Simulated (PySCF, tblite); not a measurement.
Isomers of C4H5O2 (doublet state). All values are computed: GFN2-xTB (tblite) harmonic vibrations without scaling, gas phase. The method is semi-empirical: single wavenumbers can be off by several per cent or more. One conformer each. Open shells enter through the occupations alone, without spin polarisation, and single modes of such species can be off by tens of per cent.

Electronic energies: B3LYP/pcH-1 single points on the GFN2-xTB geometries (PySCF, gas phase).

| SMILES | electronic energy, lowest = 0 (kcal/mol) |
| --- | --- |
| [CH2]/C=C\OC=O | 17.2 |
| CC(=O)[C@H]1[CH]O1 | 56.6 |
| O=CO[C]1CC1 | 50.8 |
| [CH2]/C=C/C(=O)O | 0.0 |
| CC(=O)[C]1CO1 | 47.8 |
| [CH2]C(=O)[C@H]1CO1 | 47.9 |

Task: How do GFN2-xTB zero-point energies change the relative energies?

Result: 
```
             SMILES  ZPE (kcal/mol)  of it from modes above 1550 cm⁻¹  electronic (kcal/mol)  with ZPE, lowest = 0 (kcal/mol)  lowest mode (cm⁻¹)  rings
   [CH2]/C=C/C(=O)O            49.8                              25.2                    0.0                              0.0                 127      0
     [CH2]/C=C\OC=O            49.4                              24.4                   17.2                             16.8                  69      0
      CC(=O)[C]1CO1            50.2                              26.5                   47.8                             48.2                  41      1
[CH2]C(=O)[C@H]1CO1            49.5                              24.2                   47.9                             47.7                  85      1
        O=CO[C]1CC1            50.2                              24.0                   50.8                             51.2                  78      1
 CC(=O)[C@H]1[CH]O1            49.9                              24.3                   56.6                             56.8                  60      1
```

The zero-point energies span 0.8 kcal/mol, from `[CH2]/C=C\OC=O` to `O=CO[C]1CC1`. The lowest isomer stays, but the order above it changes.

Task: And how do the electronic energies of GFN2-xTB itself compare?

Result: `[CH2]/C=C/C(=O)O` 0.0; `[CH2]/C=C\OC=O` 8.6; `CC(=O)[C]1CO1` 23.1; `[CH2]C(=O)[C@H]1CO1` 29.9; `O=CO[C]1CC1` 26.2; `CC(=O)[C@H]1[CH]O1` 37.9 kcal/mol, lowest = 0. Against the energies above, taken from the same isomer `[CH2]/C=C/C(=O)O`, the largest difference is 24.7 kcal/mol.

Task: What do entropy and thermal enthalpy add at 298.15 K and 1 bar (rigid rotor, harmonic oscillator, one conformer each)?

Result: 
| SMILES | point group | symmetry number | S (cal/(mol K)) | H − H(0) (kcal/mol) | ZPE + H − H(0) − TS (kcal/mol) |
| --- | --- | --- | --- | --- | --- |
| [CH2]/C=C/C(=O)O | Cs | 1 | 80.0 | 4.61 | 30.5 |
| [CH2]/C=C\OC=O | Cs | 1 | 80.5 | 4.64 | 30.1 |
| CC(=O)[C]1CO1 | C1 | 1 | 84.2 | 4.88 | 30.0 |
| [CH2]C(=O)[C@H]1CO1 | C1 | 1 | 78.8 | 4.47 | 30.5 |
| O=CO[C]1CC1 | C1 | 1 | 79.0 | 4.39 | 31.1 |
| CC(=O)[C@H]1[CH]O1 | C1 | 1 | 81.4 | 4.65 | 30.3 |

S holds R ln(2S + 1) for the spin.

Wall-clock times with 11 atoms in the input: PySCF (6 runs), 16 to 39 s each. They ran on one thread of various AMD EPYC, Arm Neoverse and Intel Xeon processors. Each time covers all that its run computed. The hosts were shared, so the times are rough.
